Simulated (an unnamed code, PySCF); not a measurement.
The scaffold allyl-X carries different groups X. Gas-phase values, no solvent. One relaxed conformer stands for each flexible species; it need not be the lowest. Strings in code marks are SMILES.

Quantity: vertical ionisation energy (energy after one electron is removed minus that of the parent at the parent's geometry), in eV.

Level 1: B3LYP/6-31G* // B3LYP-D3(BJ)/def2-TZVP (PySCF)
Level 2: PBE/6-31G* // B3LYP-D3(BJ)/def2-TZVP (PySCF)
Level 3: minus the HOMO energy of SVWN5/6-31G* // B3LYP-D3(BJ)/def2-TZVP (PySCF)
Level 4: HF/cc-pVTZ // B3LYP-D3(BJ)/def2-TZVP (unnamed code)

```tsv
species	level 1	level 2	level 3	level 4
`C=CC[SiH3]` (C–C–C–Si torsion 106°)	9.09	9.00	5.91	8.12
`C=CC`	9.59	9.57	6.00	8.36
`BCC=C`	9.26	9.17	5.91	8.19
`C=CCN`	8.84	8.60	5.06	8.14
`C=CC[SeH]` (C–C–C–Se torsion -115°, C–C–Se–H torsion 57°)	8.59	8.40	5.33	7.79
`C=CCS` (C–C–C–S torsion -117°, C–C–S–H torsion 57°)	8.92	8.71	5.54	8.15
```
